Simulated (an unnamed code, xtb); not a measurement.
## C4H9NO: 7 structures ranked

7 gas-phase structures of C4H9NO, from a drawn sample of its isomers (lower ones may exist). Each was relaxed with GFN2-xTB; where two conformers were screened, the lower at r2SCAN-D4/def2-SVP//GFN2-xTB is listed:

A. `CC(C)NC=O`, a singlet
B. `CCN(C)C=O`, a singlet
C. `CNCCC=O`, a singlet
D. `CC(C)C(N)=O`, a singlet
E. `[H]/N=C(\C)COC`, a singlet
F. `C/N=C/CCO`, a singlet
G. `CCCC(N)=O`, a singlet

Question: Make a reasoned guess at their ranking by r2SCAN-D4/def2-SVP//GFN2-xTB single-point energy.

Answer: Calculated order at r2SCAN-D4/def2-SVP//GFN2-xTB: D (0.000), G (0.014), A (0.306), B (0.546), C (1.561), F (1.588), E (1.828) eV. Less than 1 kcal/mol parts D and G; C and F, so the order within those pairs means little.

Energies above the lowest of each column, in eV; the last columns are at r2SCAN-D4/def2-SVP geometries and were run for some of them only (a dash: not run or not comparable):

```csv
structure,GFN2-xTB,HF/STO-3G,r2SCAN-D4/def2-SVP//GFN2-xTB,r2SCAN-D4/def2-SVP,CCSD(T)/def2-SVP + ΔMP2/def2-TZVPP
D,0.026,0.002,0.000,0.000,0.000
G,0.060,0.000,0.014,0.015,0.047
A,0.037,0.132,0.306,0.300,0.342
B,0.000,0.231,0.546,0.540,0.612
C,1.260,0.682,1.561,1.556,1.415
F,1.052,0.876,1.588,–,–
E,1.246,0.777,1.828,–,–
```

CCSD(T)/def2-SVP + ΔMP2/def2-TZVPP puts D lowest of those it was run on; GFN2-xTB picks B. Some further structures that were screened fall inside this span and aren't listed. Flexible structures stand in one conformer each, not always the lowest. D keeps a small imaginary mode. Frequencies (GFN2-xTB) were run for A, B, C, D, G alone. ΔMP2 is the change of the MP2 energy from the smaller to the larger basis.

Over these structures GFN2-xTB departs from r2SCAN-D4/def2-SVP//GFN2-xTB by 0.210 eV on average once a common shift is removed. The r2SCAN-D4/def2-SVP//GFN2-xTB energy: about 0.86 s on a shared host (unnamed code, xtb 6.7.1).

Hardware used for the timed runs behind this: 4 threads of Intel Xeon Platinum 8488C (Sapphire Rapids). The machines were shared, and the unnamed code was a development build.
